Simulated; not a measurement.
Input (CCSD(T)/cc-pV(Q+d)Z):
A basis named .json is the Basis Set Exchange file of that set.

Input:
```yaml
crystal:
  periodic: [false, false, false]
  atoms:
    - {symbol: Al, position_ang: [-0.00224844, 0.48080362, 0.00489246]}
    - {symbol: F, position_ang: [1.43233011, -0.34050959, -0.00814095]}
    - {symbol: F, position_ang: [-1.42908236, -0.35398453, 0.00107407]}
basis:
  gaussian:
    orbitals: cc-pV_Q+d_Z.json
magnetization: {spin_polarized: true, initial_magnetization: 1}
correlation: {method: ccsd_t, electrons: outside_noble_gas}
```

Output:

```
Functional definition: HF
integrals: 0.89 GiB planned
1100 factors; integrals over basis functions are off by at most 5.4e-4 eV
mean field: 0.76 GiB planned
mean field evaluation 1: about -11997.6741 eV, gradient 3.0e1 eV
mean field evaluation 2: about -11997.7214 eV, gradient 3.0e1 eV
mean field evaluation 4: about -12001.0539 eV, gradient 2.1e0 eV
mean field evaluation 8: about -12001.1655 eV, gradient 3.3e-1 eV
mean field evaluation 16: about -12001.1677 eV, gradient 2.5e-6 eV
mean field -12001.16768886 eV, -441.0347778819 hartree, gradient 2.5e-6 eV, S^2 0.751281; 0 other end points of the search recorded, 0 dependent functions left out
7 core orbitals not correlated
reference -12001.16768886 eV, -441.0347778819 hartree; 9, 8 occupied and 158, 159 virtual orbitals, 1100 factors
second order -16.68568878 eV of doubles, -0.00000000 eV of singles
coupled cluster: 1.89 GiB planned
cycle   1  -16.18354749 eV  change    5.0e-1 eV  update   8.5e-2
cycle   2  -16.48967812 eV  change   -3.1e-1 eV  update   2.7e-2
cycle   3  -16.57055762 eV  change   -8.1e-2 eV  update   1.4e-2
cycle   4  -16.55896012 eV  change    1.2e-2 eV  update   4.2e-3
cycle   5  -16.55492450 eV  change    4.0e-3 eV  update   1.7e-3
cycle   6  -16.55595281 eV  change   -1.0e-3 eV  update   5.8e-4
cycle   7  -16.55608256 eV  change   -1.3e-4 eV  update   2.2e-4
cycle   8  -16.55605992 eV  change    2.3e-5 eV  update   7.3e-5
cycle   9  -16.55608267 eV  change   -2.3e-5 eV  update   3.1e-5
cycle  10  -16.55607830 eV  change    4.4e-6 eV  update   1.0e-5
perturbative correction -0.52877993 eV, -0.0194323041 hartree
Total energy: -12018.25254708 eV, -441.6626348412 hartree
```

It need not be the lowest isomer of its formula.
